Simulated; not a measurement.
Input (wB97X-V/def2-TZVP):

Input:
```yaml
crystal:
  periodic: [false, false, false]
  atoms:
    - {symbol: S, position_ang: [0.00184013, 0.00030176, 0.10309296]}
    - {symbol: H, position_ang: [-0.00752722, 0.96781232, -0.82771199]}
    - {symbol: H, position_ang: [-0.02191490, -0.97264043, -0.82177540]}
basis:
  gaussian:
    orbitals: def2-TZVP
hamiltonian:
  xc: {name: wB97X-V}
relax: {f_tol: 0.003, max_steps: 100}
```

Output:

```
Functional definition: wB97X-V
integrals: 0.01 GiB planned
359 factors; their error is unknown
integrals: 0.04 GiB planned
100 factors; integrals over basis functions are off by at most 7.5e-6 eV
mean field: 0.12 GiB planned
mean field evaluation 1: about -10866.2351 eV, gradient 1.0e1 eV
mean field evaluation 2: about -10866.5419 eV, gradient 6.2e0 eV
mean field evaluation 4: about -10866.6152 eV, gradient 2.1e-1 eV
mean field evaluation 8: about -10866.6317 eV, gradient 1.2e-3 eV
mean field -10866.63174073 eV, -399.3413508043 hartree, gradient 6.8e-6 eV, S^2 0.000000; 0 other end points of the search recorded, 0 dependent functions left out
the calculation of the forces begins
reference -10866.63173957 eV, -399.3413507618 hartree; 9, 9 occupied and 40, 40 virtual orbitals, 359 factors
relax step   1: F+E_penalty+E_count = -10866.63174073 eV  Δ(F+E_penalty+E_count) = +0.000e0 eV  max|allowed force component| = 1.613e-1 eV/Å  Δτ_max = 0.0000 Å  (25 SCF iters, accepted)
these checks for a lower state are left out or cut short: starts, cluster_reference, orbital_swaps, neighbouring_geometries, increment
integrals: 0.01 GiB planned
359 factors; their error is unknown
integrals: 0.04 GiB planned
100 factors; integrals over basis functions are off by at most 7.5e-6 eV
mean field: 0.12 GiB planned
mean field evaluation 16: about -10866.6321 eV, gradient 1.5e-1 eV
mean field -10866.63212881 eV, -399.3413650661 hartree, gradient 6.5e-6 eV, S^2 0.000000; 0 other end points of the search recorded, 0 dependent functions left out
the calculation of the forces begins
reference -10866.63212766 eV, -399.3413650236 hartree; 9, 9 occupied and 40, 40 virtual orbitals, 359 factors
relax step   2: F+E_penalty+E_count = -10866.63212881 eV  Δ(F+E_penalty+E_count) = -3.881e-4 eV  max|allowed force component| = 5.675e-2 eV/Å  Δτ_max = 0.0021 Å  (23 SCF iters, accepted)
these checks for a lower state are left out or cut short: starts, cluster_reference, orbital_swaps, neighbouring_geometries, increment
integrals: 0.01 GiB planned
359 factors; their error is unknown
integrals: 0.04 GiB planned
100 factors; integrals over basis functions are off by at most 7.5e-6 eV
mean field: 0.12 GiB planned
mean field -10866.63219105 eV, -399.3413673532 hartree, gradient 1.8e-5 eV, S^2 0.000000; 0 other end points of the search recorded, 0 dependent functions left out
the calculation of the forces begins
reference -10866.63218989 eV, -399.3413673107 hartree; 9, 9 occupied and 40, 40 virtual orbitals, 359 factors
relax step   3: F+E_penalty+E_count = -10866.63219105 eV  Δ(F+E_penalty+E_count) = -6.224e-5 eV  max|allowed force component| = 1.691e-3 eV/Å  Δτ_max = 0.0012 Å  (22 SCF iters, accepted)
integrals: 0.01 GiB planned
359 factors; their error is unknown
integrals: 0.04 GiB planned
100 factors; integrals over basis functions are off by at most 7.5e-6 eV
mean field: 0.12 GiB planned
mean field evaluation 32: about -10866.5432 eV, gradient 6.2e0 eV
mean field -10866.63219105 eV, -399.3413673532 hartree, gradient 1.9e-5 eV, S^2 0.000000; 1 other end points of the search recorded, 0 dependent functions left out
the calculation of the forces begins
reference -10866.63218989 eV, -399.3413673107 hartree; 9, 9 occupied and 40, 40 virtual orbitals, 359 factors
Total energy: -10866.63218989 eV, -399.3413673107 hartree
Atom 0 at     0.001791     0.000294     0.100337 Å, force    -0.000002    -0.000000    -0.000133 eV/Å
Atom 1 at    -0.007515     0.966174    -0.826329 Å, force     0.000014     0.001691     0.000061 eV/Å
Atom 2 at    -0.021878    -0.970994    -0.820402 Å, force    -0.000011    -0.001690     0.000072 eV/Å
Dipole moment:    -0.004345    -0.000712    -0.243406 e Å
```
